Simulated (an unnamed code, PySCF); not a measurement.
Atom: P, net charge 0, quartet state.

Wanted: electron affinity (to the triplet state of charge -1; a negative value means that the extra electron is unbound and the number depends on the basis; each state is the SCF solution reached for its spin), in eV. Correlated levels leave the core frozen unless marked. UHF or UKS for open shells. No spin-orbit coupling. No relativistic terms. Anions need diffuse functions: aug- sets have them; def2-D sets add few. Basis-set limits of correlation are two-point, X^-3; Hartree-Fock from the larger set.

```tsv
level	program	electron affinity (eV)
HF/aug-cc-pVTZ	unnamed code	-0.32
HF/aug-cc-pV(Q+d)Z	unnamed code	-0.32
SVWN5/def2-TZVPD	unnamed code	0.64
B3LYP/def2-TZVPD	unnamed code	0.58
BHLYP/def2-TZVPD	unnamed code	0.39
M06-2X/def2-TZVPD	PySCF	0.55
B2PLYP/def2-TZVPD	unnamed code	0.37
MP2/aug-cc-pVDZ	unnamed code	0.27
MP2/def2-SVPD	unnamed code	-0.87
MP2/aug-cc-pV(T+d)Z	unnamed code	0.47
MP2/aug-cc-pVQZ	unnamed code	0.54
MP2/def2-QZVPPD	unnamed code	0.35
SCS-MP2/aug-cc-pV(Q+d)Z	unnamed code	0.63
SCS-MP2/def2-QZVPPD	unnamed code	0.43
CCSD/def2-SVPD	unnamed code	-0.82
CCSD/aug-cc-pV(T+d)Z	unnamed code	0.55
CCSD/aug-cc-pVTZ	unnamed code	0.55
CCSD/def2-QZVPPD	unnamed code	0.44
CCSD(T)/aug-cc-pV(D+d)Z	unnamed code	0.36
CCSD(T)/aug-cc-pVTZ	unnamed code	0.61
CCSD(T)/CBS(aug-cc-pV(T+d)Z,aug-cc-pV(Q+d)Z)	unnamed code	0.74
```

The unnamed code is a program for electronic structure.
